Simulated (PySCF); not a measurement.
The numbers are results of PySCF with PBE-D3(BJ)/def2-TZVP // B3LYP-D3(BJ)/def2-TZVP, not measurements. All species are isolated molecules in the gas phase. Excitations are Tamm–Dancoff values on a coarser integration grid. The basis has no diffuse functions, so Rydberg states are missing or too high.

Reference species (SMILES): `C1(=C)CC1` (neutral, multiplicity 1).

```json
{
 "LUMO": "-0.87 eV",
 "T1 excitation (TDA)": "4.43 eV"
}
```

Changed species: `C1=CCC1`.

### Question
Predict the effect on the LUMO and T1 excitation (TDA).

### Answer
the LUMO rises by 0.30 eV, to -0.57 eV; the T1 excitation (TDA) stays essentially unchanged.
